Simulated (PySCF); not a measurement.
## How long do these jobs take?

Single jobs in PySCF with density fitting, those on clusters of several parts including the runs of the parts alone, on shared hosts, each launched as `OMP_NUM_THREADS=1 python cluster_run.py task.json out`; times are rough.

| system (of a reaction: its main species) | parts or species | job | basis functions | threads × CPU | wall time | peak memory (GiB) |
| --- | --- | --- | --- | --- | --- | --- |
| chloromethane and pyridine N-oxide | 2 | interaction energy with counterpoise and decomposition, PBE0-D3(BJ)/def2-SVP, grids of densities and orbitals | 170 | 1 × Arm Neoverse N1 | 94 s | 0.61 |
| gallane and dinitrogen | 2 | excited states, CAM-B3LYP/def2-TZVPD, 6 singlets, 2 triplets, polarisability | 155 | 1 × Arm Neoverse N1 | 22 s | 0.88 |
| Be2+ and 2 × ammonia | 3 | vibrations by differences of gradients, PBE0-D3(BJ)/def2-TZVPD | 150 | 1 × Arm Neoverse N1 | 7.4 min | 0.61 |
| K+ and acetonitrile | 2 | interaction energy with counterpoise and decomposition, PBE0-D3(BJ)/def2-TZVPD | 174 | 1 × Arm Neoverse N1 | 25 s | 0.61 |
| hydrogen bromide and thioformaldehyde | 2 | core levels, SCAN, 2 core holes | 116 | 1 × Arm Neoverse N1 | 53 s | 0.45 |

```
system (of a reaction: its main species)  parts or species                                                            job  basis functions        threads × CPU
                                 GaH3SO2                 4                       reaction energy, wB97M-D3(BJ)/def2-TZVPD              207  1 × Arm Neoverse N1
                               CH4BrClGe                 4                       reaction energy, wB97M-D3(BJ)/def2-TZVPD              230  1 × Arm Neoverse N1
        sulfur difluoride and dinitrogen                 2  vibrations by differences of gradients, PBE0-D3(BJ)/def2-SVPD              113  1 × Arm Neoverse N1
```

(1) Estimate wall time and peak memory of the jobs in the second table.

## Answers

(1) GaH3SO2, reaction energy: 57 s, 0.75 GiB; CH4BrClGe, reaction energy: 61 s, 0.8 GiB; sulfur difluoride and dinitrogen, vibrations by differences of gradients: 3.6 min, 0.66 GiB.
